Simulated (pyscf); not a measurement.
Structures and frequencies: ωB97X-D3(BJ)/def2-SVP in PySCF.

Estimate by transition-state theory (the high-pressure limit) the rate constant of `[F][CH]1[O][SiH2][O][SiH2][O][SiH]1[F]` -> `[F][C]1=[SiH][O][SiH2][O][SiH2][O]1` + `[FH]` (singlet surface; F–Si, C–H broken, F–H formed) at 900 K, with ωB97M-D3(BJ)/def2-TZVP energies (ideal gas, 1 atm, RRHO with modes under 100 cm⁻¹ raised to 100, one conformer, R ln 2 for chiral ones without a mode under 150 cm⁻¹; no tunnelling).

The electronic barrier is 98.0 kcal/mol and the thermal terms add -4.0, so ΔG‡ = 94.0 kcal/mol. With k_BT/h = 1.88e+13 s⁻¹ and RT = 1.788 kcal/mol, k = 2.8e-10 s⁻¹, a half-life of 2.5e+09 s through this channel alone. Wigner's tunnelling factor for 460i cm⁻¹ would be 1.02. A shift of 1 kcal/mol in the barrier changes k by a factor 1.7. The reactant's geometry keeps one small imaginary mode (29i cm⁻¹), so it is not a confirmed minimum. On the product side the descent ends in a complex, 7.0 kcal/mol under the separated species and 6.7 kcal/mol under the saddle at ωB97X-D3(BJ)/def2-TZVP. At ωB97X-D3(BJ)/def2-TZVP the barrier from the zero used here is 100.2 kcal/mol. cyclic CH₅FO₃Si₃ (SMILES FC1=[SiH]O[SiH2]O[SiH2]O1) lies 6.8 kcal/mol over its isomer cyclic CH₅FO₃Si₃ (SMILES F[C][SiH]1O[SiH2]O[SiH2]O1) [triplet] (electronic energy, ωB97M-D3(BJ)/def2-TZVP). The Si=C product was computed as a closed-shell singlet whose restricted solution is unstable, so its energy may be too high in both comparisons. The rate is for the saddle that the search found; another between the same sides may lie lower.
